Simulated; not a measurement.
Trial structure: BeH, multiplicity 4.

```xyz
2

Be     0.4691     0.1087    -0.4533
H     -0.4691    -0.1087     0.4533
```
Charge 0, spin multiplicity 4.

Q: Does this structure survive relaxation with PBE/def2-TZVP, unrestricted, and what comes out?

A: After 12 energy evaluations the energy has fallen by 1.11 eV and it ends as separated Be + H (closest contact Be1···H2 4.1 Å), SMILES [Be].[H]. Against the intended bonding: No longer counted as bonds: Be1–H2 (1.32 → 4.14 Å). The end point (C∞v): shallow minimum of a very loose contact (lowest mode 48 cm⁻¹).

Final geometry:
```xyz
2

Be     1.4684     0.3403    -1.4189
H     -1.4684    -0.3403     1.4189
```

At this level the state lies 4.69 eV above the end found at multiplicity 2. At the end point <S²> = 3.75. Which piece holds the spin is not read from the run. Distances between the pieces and their soft modes are only loosely converged. Bonds are judged by distance (1.2 times the sum of covalent radii, 1.32 for bridging hydrogen, 1.5 where pieces are held stiffly; atoms across a flat four-ring of two O, N, S or halogen bridges, and doubly bridged s-block atoms, are not joined).
